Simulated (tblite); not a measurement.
**C2H2F (SMILES [H]/[C]=C\F): a chain of runs**

Wanted: a structure relaxation (IPEA1-xTB), then a structure relaxation, then a structure relaxation, then a structure relaxation, then a structure relaxation, then a structure relaxation of C2H2F. The setting varied is the optimiser. Input form: an ASE script.

Program for the calculation: tblite 0.8.0.

3 further runs of the same task are left out: 3 set aside as unsound or not needed.

### Step 1. The system as given

C2H2F: 5 atoms, total charge 0, spin state doublet. SMILES: `[H]/[C]=C\F`. Geometry: relaxed at GFN2-xTB. The run starts from this shape.

Bond lengths: C1–C2 1.285 Å, C2–F3 1.372 Å, C1–H4 1.060 Å, C2–H5 1.083 Å. Angles: C1–C2–F3 124.5°, C1–C2–H5 125.8°, F3–C2–H5 109.7°, C2–C1–H4 145.3°.

### Step 2. A structure relaxation at IPEA1-xTB (run 1)

The input, molecule.xyz:

```xyz
5

C      0.144690    -0.805710     0.363700
C     -0.244990     0.366440     0.007890
F      0.317570     1.097450    -1.008260
H      0.839640    -1.585070     0.181900
H     -1.056920     0.926890     0.454760
```

The input, script.py:

```python
import json
import numpy as np
from ase.io import read
from tblite.ase import TBLite
from ase.units import kJ, mol as mol_
from ase.units import Debye
from ase.optimize import BFGS

molecule = read("molecule.xyz")
start = molecule.get_positions()

molecule.calc = TBLite(method="IPEA1-xTB", multiplicity=2, verbosity=0)
opt = BFGS(molecule, trajectory="opt.traj", logfile="-")
done = opt.run(fmax=0.02, steps=300)
print("converged:", done, "after", opt.nsteps, "steps")
print(f"E: {molecule.get_potential_energy() / (kJ / mol_):.6f} kJ/mol")
print(f"Dipole: {np.linalg.norm(molecule.get_dipole_moment()) / Debye:.4f} D")
for a, q in zip(molecule, molecule.get_charges()):
    print(f"{a.symbol}{a.index + 1} {q:+.4f}")
print("Final positions (angstrom):")
for a in molecule:
    print(f"{a.symbol:<2} {a.x:12.6f} {a.y:12.6f} {a.z:12.6f}")
print(f"largest displacement {np.linalg.norm(molecule.positions - start, axis=1).max():.4f} angstrom")
json.dump(dict(energy=molecule.get_potential_energy(), forces=molecule.get_forces().tolist(), dipole=molecule.get_dipole_moment().tolist(), charges=molecule.get_charges().tolist(),
               symbols=molecule.get_chemical_symbols(), start=start.tolist(), final=molecule.positions.tolist(), success=bool(done)), open("results.json", "w"))
```

Command:

```console
$ python script.py
```

Output:

```text
Step     Time          Energy          fmax
BFGS:    0 hh:mm:ss     -303.429000        0.509319
BFGS:    1 hh:mm:ss     -303.429422        0.515841
BFGS:    2 hh:mm:ss     -303.431122        0.149771
BFGS:    3 hh:mm:ss     -303.431618        0.101802
BFGS:    4 hh:mm:ss     -303.432001        0.064136
BFGS:    5 hh:mm:ss     -303.432116        0.033976
BFGS:    6 hh:mm:ss     -303.432172        0.035704
BFGS:    7 hh:mm:ss     -303.432352        0.057355
BFGS:    8 hh:mm:ss     -303.432481        0.052122
BFGS:    9 hh:mm:ss     -303.432562        0.024454
BFGS:   10 hh:mm:ss     -303.432596        0.019134
converged: True after 10 steps
E: -29276.795051 kJ/mol
Dipole: 1.7247 D
C1 -0.0460
C2 +0.0848
F3 -0.1905
H4 +0.0786
H5 +0.0730
Final positions (angstrom):
C      0.147285    -0.805383     0.368006
C     -0.254045     0.369022     0.016392
F      0.323958     1.080485    -1.003636
H      0.845885    -1.581522     0.168372
H     -1.063093     0.937399     0.450855
largest displacement 0.0187 angstrom
```

Run time: 1.6 s. Hardware: 1 thread of Intel Xeon at 2.50GHz (Skylake/Cascade Lake), shared host.

Steps, from the record of the run:

```tsv
step	energy from the first frame kept (eV)	largest force (eV/Å)
0	0.0000	0.5093
1	-0.0004	0.5158
2	-0.0021	0.1498
3	-0.0026	0.1018
4	-0.0030	0.0641
5	-0.0031	0.0340
6	-0.0032	0.0357
7	-0.0034	0.0574
8	-0.0035	0.0521
9	-0.0036	0.0245
10	-0.0036	0.0191
```

After the run. Bond lengths: C1–C2 1.290 Å, C2–F3 1.371 Å, C1–H4 1.063 Å, C2–H5 1.080 Å. Angles: C1–C2–F3 123.0°, C1–C2–H5 127.1°, F3–C2–H5 110.0°, C2–C1–H4 144.9°.

### Step 3. A structure relaxation at IPEA1-xTB (run 2)

molecule.xyz is that of step 2.

The input, run.py:

```python
import json
import numpy as np
from ase.io import read
from tblite.ase import TBLite
from ase.units import kJ, mol as mol_
from ase.units import Debye
from ase.optimize import LBFGS

atoms = read("molecule.xyz")
start = atoms.get_positions()

atoms.calc = TBLite(method="IPEA1-xTB", multiplicity=2, verbosity=0)
opt = LBFGS(atoms, trajectory="opt.traj", logfile="-")
done = opt.run(fmax=0.02, steps=300)
print("converged:", done, "after", opt.nsteps, "steps")
print(f"Potential energy: {atoms.get_potential_energy() / (kJ / mol_):.6f} kJ/mol")
print(f"Dipole: {np.linalg.norm(atoms.get_dipole_moment()) / Debye:.4f} D")
for a, q in zip(atoms, atoms.get_charges()):
    print(f"{a.symbol}{a.index + 1} {q:+.4f}")
print("Final positions (angstrom):")
for a in atoms:
    print(f"{a.symbol:<2} {a.x:12.6f} {a.y:12.6f} {a.z:12.6f}")
print(f"largest displacement {np.linalg.norm(atoms.positions - start, axis=1).max():.4f} angstrom")
json.dump(dict(energy=atoms.get_potential_energy(), forces=atoms.get_forces().tolist(), dipole=atoms.get_dipole_moment().tolist(), charges=atoms.get_charges().tolist(),
               symbols=atoms.get_chemical_symbols(), start=start.tolist(), final=atoms.positions.tolist(), success=bool(done)), open("results.json", "w"))
```

Command:

```console
$ python run.py
```

Output:

```text
Step     Time          Energy          fmax
LBFGS:    0 hh:mm:ss     -303.429000        0.509319
LBFGS:    1 hh:mm:ss     -303.429422        0.515841
LBFGS:    2 hh:mm:ss     -303.431122        0.149771
LBFGS:    3 hh:mm:ss     -303.431618        0.101802
LBFGS:    4 hh:mm:ss     -303.432001        0.064136
LBFGS:    5 hh:mm:ss     -303.432116        0.033976
LBFGS:    6 hh:mm:ss     -303.432172        0.035704
LBFGS:    7 hh:mm:ss     -303.432352        0.057355
LBFGS:    8 hh:mm:ss     -303.432481        0.052122
LBFGS:    9 hh:mm:ss     -303.432562        0.024454
LBFGS:   10 hh:mm:ss     -303.432596        0.019134
converged: True after 10 steps
Potential energy: -29276.795051 kJ/mol
Dipole: 1.7247 D
C1 -0.0460
C2 +0.0848
F3 -0.1905
H4 +0.0786
H5 +0.0730
Final positions (angstrom):
C      0.147285    -0.805383     0.368006
C     -0.254045     0.369022     0.016392
F      0.323958     1.080485    -1.003636
H      0.845885    -1.581522     0.168372
H     -1.063093     0.937399     0.450855
largest displacement 0.0187 angstrom
```

Run time: 1.7 s. Hardware: 1 thread of Intel Xeon at 2.50GHz (Skylake/Cascade Lake), shared host.

Steps, from the record of the run:

```tsv
step	energy from the first frame kept (eV)	largest force (eV/Å)
0	0.0000	0.5093
1	-0.0004	0.5158
2	-0.0021	0.1498
3	-0.0026	0.1018
4	-0.0030	0.0641
5	-0.0031	0.0340
6	-0.0032	0.0357
7	-0.0034	0.0574
8	-0.0035	0.0521
9	-0.0036	0.0245
10	-0.0036	0.0191
```

After the run. Bond lengths: C1–C2 1.290 Å, C2–F3 1.371 Å, C1–H4 1.063 Å, C2–H5 1.080 Å. Angles: C1–C2–F3 123.0°, C1–C2–H5 127.1°, F3–C2–H5 110.0°, C2–C1–H4 144.9°.

Runs 3 to 5 aren't shown in full; the table further down has their settings and results.

### Step 4. A structure relaxation at IPEA1-xTB (run 6)

The input, geom.xyz:

```xyz
5

C      0.144690    -0.805710     0.363700
C     -0.244990     0.366440     0.007890
F      0.317570     1.097450    -1.008260
H      0.839640    -1.585070     0.181900
H     -1.056920     0.926890     0.454760
```

The input, script.py:

```python
import json
import numpy as np
from ase.io import read
from tblite.ase import TBLite
from ase.units import kcal, mol as mol_
from ase.units import Debye
from ase.optimize import MDMin

atoms = read("geom.xyz")
start = atoms.get_positions()

atoms.calc = TBLite(method="IPEA1-xTB", charge=0, multiplicity=2, verbosity=0)
opt = MDMin(atoms, trajectory="opt.traj", logfile="-")
done = opt.run(fmax=0.02, steps=300)
print("converged:", done, "after", opt.nsteps, "steps")
print(f"Potential energy: {atoms.get_potential_energy() / (kcal / mol_):.6f} kcal/mol")
print(f"Dipole: {np.linalg.norm(atoms.get_dipole_moment()) / Debye:.4f} D")
for a, q in zip(atoms, atoms.get_charges()):
    print(f"{a.symbol}{a.index + 1} {q:+.4f}")
print("Final positions (angstrom):")
for a in atoms:
    print(f"{a.symbol:<2} {a.x:12.6f} {a.y:12.6f} {a.z:12.6f}")
print(f"largest displacement {np.linalg.norm(atoms.positions - start, axis=1).max():.4f} angstrom")
json.dump(dict(energy=atoms.get_potential_energy(), forces=atoms.get_forces().tolist(), dipole=atoms.get_dipole_moment().tolist(), charges=atoms.get_charges().tolist(),
               symbols=atoms.get_chemical_symbols(), start=start.tolist(), final=atoms.positions.tolist(), success=bool(done)), open("results.json", "w"))
```

Command:

```console
$ python script.py
```

Output:

```text
Step     Time          Energy          fmax
MDMin:    0 hh:mm:ss     -303.429000        0.509319
MDMin:    1 hh:mm:ss     -303.427101        0.844735
MDMin:    2 hh:mm:ss     -303.321726        4.926033
MDMin:    3 hh:mm:ss     -300.216816       22.697568
MDMin:    4 hh:mm:ss     -302.889207        7.288329
MDMin:    5 hh:mm:ss     -302.251068       13.495814
MDMin:    6 hh:mm:ss     -301.072075       26.856663
MDMin:    7 hh:mm:ss     -302.170259       10.721450
MDMin:    8 hh:mm:ss     -300.803621       29.804615
MDMin:    9 hh:mm:ss     -302.233325       11.189094
MDMin:   10 hh:mm:ss     -300.859332       28.584727
MDMin:   11 hh:mm:ss     -302.217222       10.728078
MDMin:   12 hh:mm:ss     -300.810400       29.563324
MDMin:   13 hh:mm:ss     -302.242350       10.871500
MDMin:   14 hh:mm:ss     -300.706603       29.854844
MDMin:   15 hh:mm:ss     -302.264154       10.626110
[... 277 lines of this table left out ...]
MDMin:  293 hh:mm:ss     -302.156065       10.958151
MDMin:  294 hh:mm:ss     -300.930920       27.858461
MDMin:  295 hh:mm:ss     -302.157359       10.942163
MDMin:  296 hh:mm:ss     -300.937231       27.849662
MDMin:  297 hh:mm:ss     -302.156096       10.957529
MDMin:  298 hh:mm:ss     -300.931257       27.857523
MDMin:  299 hh:mm:ss     -302.157278       10.942912
MDMin:  300 hh:mm:ss     -300.937031       27.849452
converged: False after 300 steps
Potential energy: -6939.772858 kcal/mol
Dipole: 1.9574 D
C1 -0.0265
C2 +0.0909
F3 -0.2155
H4 +0.0773
H5 +0.0738
Final positions (angstrom):
C      0.074454    -0.731805     0.390346
C     -0.223160     0.282049     0.040841
F      0.341555     1.058201    -1.006708
H      0.903621    -1.591601     0.119844
H     -1.096481     0.983157     0.455668
largest displacement 0.1054 angstrom
```

Run time: 5.1 s. Hardware: 1 thread of Intel Xeon at 2.50GHz (Skylake/Cascade Lake), shared host.

No converged result was reached.

### Step 5. The series

```tsv
run	optimiser	energy (Eh)	dipole moment (D)	wall time
1	BFGS	-11.150942	1.72	1.6 s
2	LBFGS	-11.150942	1.72	1.7 s
3	BFGSLineSearch	-11.150944	1.72	1.5 s
4	FIRE	-11.150940	1.73	1.9 s
5	FIRE2	-11.150939	1.74	1.6 s
6	MDMin	not converged	–	5.1 s
```

### Step 6. Results

```
                                 quantity         value
run 5, IPEA1-xTB: total energy at the end  -11.15094 Eh
          run 5, IPEA1-xTB: dipole moment        1.74 D
```

**Reading.** The lowest energy is that of run 3; the highest lies 0.000 eV above it. All runs together took 13 s, the longest 5.1 s. 1 of the 6 runs did not end normally.
